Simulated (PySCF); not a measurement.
PySCF was given this input:
```python
from pyscf import gto, scf, dft

mol = gto.M(
    atom='''
C    -0.44127259    1.25885417    0.04128929
C    -1.34713651    0.23476813   -0.15761661
C    -0.83943962   -1.07087653   -0.19390255
N     0.43131344   -1.23044291   -0.04035742
C     1.32782964   -0.32239336    0.14820455
C     0.90937434    1.01407157    0.19857743
H    -0.80051802    2.28370282    0.07490340
H    -2.40856432    0.39067044   -0.28409065
H    -1.47743455   -1.93292137   -0.34505876
H     2.36712568   -0.60517282    0.26181154
H     1.64406551    1.79027743    0.35562378
''',
    basis='sto-3g',
    charge=2,
    spin=2,
    verbose=5,
)

mf = dft.ROKS(mol)
mf.xc = 'camb3lyp'
mf.kernel()
```

Q: Give the nuclear repulsion energy at the level PySCF with CAMB3LYP/STO-3G.

A: 208.6534 Eh

Q: What is the computed total energy (CAMB3LYP/STO-3G)?

A: -244.1609 Eh

Q: Give the number of basis functions at the level CAMB3LYP/STO-3G.

A: 35

Q: What Mulliken (on the basis functions themselves) charges in atom order does CAMB3LYP/STO-3G give?

A: C1 0.02, C2 0.07, C3 0.20, N4 0.06, C5 0.20, C6 0.07, H7 0.24, H8 0.27, H9 0.30, H10 0.30, H11 0.27

These values belong to the state on which the SCF converged, which isn't shown to be the lowest.
